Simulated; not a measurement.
**SiH− (singlet): trial inputs and their diagnosis at distance Si1–H2 = 1.382 Å**

2 inputs are run for SiH− (singlet) as typed; the log has to tell whether the result can be used and what must change.

Program: an electronic-structure code, Gaussian basis. Level of theory: the settings change from run to run. These are calculated values, not measurements.

27 further runs of the same task are left out: 8 for a known fault of the program, 13 that didn't finish, 6 set aside as unsound or not needed. Runs told in other sessions of the task aren't counted.

### 1 The geometry

The geometry derives from a PBE0/def2-TZVPD stationary point (not a proven minimum). One bond is set to the value named and the two fragments are kept rigid.

2 atoms, charge -1, spin multiplicity 1.

Atoms are counted from 1 here; the program's logs count them from 0.

Bond lengths: Si1–H2 1.382 Å.

### 2 Input 1

File in.yaml:

```yaml
crystal:
  periodic: [false, false, false]
  atoms:
    - {symbol: Si, position_ang: [0.000000, 0.000000, 0.000000]}
    - {symbol: H, position_ang: [0.000000, 0.000000, 1.382000]}
basis:
  gaussian: {orbitals: def2-SVPD, fitting: {mean_field: def2-universal-jkfit}}
total_charge: -1
magnetization: {spin_polarized: false, initial_magnetization: 1}
hamiltonian: {xc: {name: r2SCAN}}
correlation: {method: ccsdt_q, electrons: all}
output: {forces: true}
```

The run is started by

```bash
> dft run in.yaml --threads 1 --pin off --events-out ev --progress --plain --max-ram 2393MiB
```

The program printed:

```text
Error: a molecule whose nuclei and cores have a total charge of 15 cannot have a net charge of -1 together with 1 unpaired electrons
```

Run time: 0.03 s. Hardware: 1 thread of Arm Neoverse V1, shared host.

Diagnosis: The run was refused. The number of unpaired electrons doesn't fit the electron count. Cure: make charge and initial_magnetization agree.

### 3 Input 2

File in.yaml:

```yaml
crystal:
  periodic: [false, false, false]
  atoms:
    - {symbol: Si, position_ang: [0.000000, 0.000000, 0.000000]}
    - {symbol: H, position_ang: [0.000000, 0.000000, 1.382000]}
basis:
  gaussian: {orbitals: def2-TZVP, point_charges: [{charge: -0.50, position_ang: [3.925, 0.123, -0.842]}]}
total_charge: -1
magnetization: {spin_polarized: false, initial_magnetization: 1}
hamiltonian: {xc: {name: r2SCAN}}
correlation: {method: bccd_t, electrons: outside_noble_gas}
```

Launched as before.

The program printed:

```text
Error: a molecule whose nuclei and cores have a total charge of 15 cannot have a net charge of -1 together with 1 unpaired electrons
```

Wall time 0.03 s (1 thread of Arm Neoverse V1, shared host).

Diagnosis: The run was refused. The number of unpaired electrons doesn't fit the electron count. To mend it, make charge and initial_magnetization agree.

### 4 Summary

| input | level | ended | cause | time |
| --- | --- | --- | --- | --- |
| 1 | CCSDT(Q)/def2-SVPD | refused | the number of unpaired electrons doesn't fit the electron count | 0.03 s |
| 2 | BCCD(T)/def2-TZVP | refused | the number of unpaired electrons doesn't fit the electron count | 0.03 s |

2 refused.
